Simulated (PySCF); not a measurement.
# QCISD(T)/STO-3G run of [SiH5]− (SMILES [H][Si-]([H])([H])([H])[H])

Aim: the energy change on altering one bond length of [SiH5]− at QCISD(T)/STO-3G, from 2 runs. 

Program for the calculation: PySCF 2.14.0.

9 further runs of the same task are left out: 9 set aside as unsound or not needed.

## Step 1: The molecule

[SiH5]− has 6 atoms, charge -1, and is taken as a singlet. As SMILES, `[H][Si-]([H])([H])([H])[H]`. The coordinates come from a GFN2-xTB relaxation.

Bond lengths: Si1–H2 1.639 Å, Si1–H3 1.644 Å, Si1–H4 1.491 Å, Si1–H5 1.491 Å, Si1–H6 1.491 Å. Angles: H2–Si1–H3 179.9°, H2–Si1–H4 90.0°, H2–Si1–H5 90.0°, H2–Si1–H6 90.1°, H3–Si1–H4 89.9°, H3–Si1–H5 90.0°, H3–Si1–H6 90.0°, H4–Si1–H5 120.1°, H4–Si1–H6 120.0°, H5–Si1–H6 120.0°.

## Step 2: The energy at QCISD(T)/STO-3G

input.xyz reads:

```xyz
6

Si    -0.000240     0.000230     0.001470
H     -0.019890    -0.007790     1.639910
H      0.021790     0.007860    -1.642440
H      1.490630     0.011850     0.019200
H     -0.757550     1.285100    -0.002620
H     -0.734730    -1.297250    -0.015520
```

calc.py reads:

```python
# [SiH5]-
from pyscf import gto, scf, cc

system = gto.Mole()
system.atom = 'input.xyz'
system.verbose = 3
system.charge = -1
system.max_memory = 1860
system.basis = 'sto-3g'
system.build()

myscf = scf.RHF(system)
myscf.conv_tol = 1e-10
myscf.kernel()
if not myscf.converged:
    myscf = myscf.newton().run(myscf.mo_coeff, myscf.mo_occ)

mycc = cc.QCISD(myscf, frozen=5)
mycc.kernel()
e_t = mycc.qcisd_t()
energy = mycc.e_tot + e_t
print('Final energy', energy)
```

Command:

```bash
$ OMP_NUM_THREADS=1 python calc.py
```

Standard output:

```text
converged SCF energy = -288.202566137322
E(QCISD) = -288.2779802229333  E_corr = -0.07541408561126647
QCISD(T) correction = -0.000639164048080016
Final energy -288.27861938698135
```

Run time: 0.5 s. Hardware: 1 thread of Arm Neoverse V2, shared host; peak memory 0.1 GiB.

## Step 3: The distorted shape at the same level

run.py reads:

```python
from pyscf import gto, cc

mol = gto.M(
    atom='''
Si  -0.298389  -0.002094  -0.002076
H   -0.318039  -0.010114   1.636364
H   -0.276359   0.005536  -1.645986
H    1.490630   0.011850   0.019200
H   -1.055699   1.282776  -0.006166
H   -1.032879  -1.299574  -0.019066
''',
    spin=0,
    basis='sto-3g',
    charge=-1,
    verbose=3,
    max_memory=1860,
)

mf = mol.RHF()
mf.conv_tol = 1e-10
mf.kernel()
if not mf.converged:
    mf = mf.newton().run(mf.mo_coeff, mf.mo_occ)

mycc = cc.QCISD(mf, frozen=5)
mycc.kernel()
e_t = mycc.qcisd_t()
etot = mycc.e_tot + e_t
print(f'total energy: {etot:.8f} hartree')
```

Command:

```bash
$ OMP_NUM_THREADS=1 python run.py
```

Standard output:

```text
converged SCF energy = -288.169642546688
E(QCISD) = -288.2554980832362  E_corr = -0.08585553654852855
QCISD(T) correction = -0.000844909912285958
total energy: -288.25634299 hartree
```

It took 0.56 s on 1 thread of Arm Neoverse V2, shared host; peak memory 0.12 GiB.

## Step 4: Summary of results

Level: QCISD(T)/STO-3G, 5 core orbitals frozen.

```
                                                              quantity          value
                                             first shape: total energy  -288.27862 Eh
                      first shape: HOMO energy (Hartree–Fock orbitals)        2.38 eV
                      first shape: LUMO energy (Hartree–Fock orbitals)       21.53 eV
    first shape: HOMO–LUMO gap (to an unbound level, set by the basis)       19.15 eV
              first shape: correlation energy (5 core orbitals frozen)      -76.1 mEh
                                           first shape: (T) correction      -0.64 mEh
                                            first shape: T1 diagnostic          0.007
                                         distorted shape: total energy  -288.25634 Eh
                  distorted shape: HOMO energy (Hartree–Fock orbitals)        2.16 eV
                  distorted shape: LUMO energy (Hartree–Fock orbitals)       18.35 eV
distorted shape: HOMO–LUMO gap (to an unbound level, set by the basis)       16.18 eV
          distorted shape: correlation energy (5 core orbitals frozen)      -86.7 mEh
                                       distorted shape: (T) correction      -0.84 mEh
                                        distorted shape: T1 diagnostic          0.009
    energy change with the Si1–H4 bond stretched from 1.491 to 1.789 Å       0.606 eV
```

In words: With the Si1–H4 bond stretched from 1.491 to 1.789 Å the energy rises by 0.61 eV (58.5 kJ/mol). The first shape isn't relaxed at this level, so the change isn't measured from a minimum. The minimal basis adds a large error of its own. The triples (first shape) make up 0.8 % of the correlation energy. The HOMO (first shape) lies at positive energy, 2.38 eV: the electron is unbound at this level or held by a compact basis; values depend on the basis. The triples (distorted shape) make up 1.0 % of the correlation energy. The HOMO (distorted shape) lies at positive energy, 2.16 eV: the electron is unbound at this level or held by a compact basis; values depend on the basis.
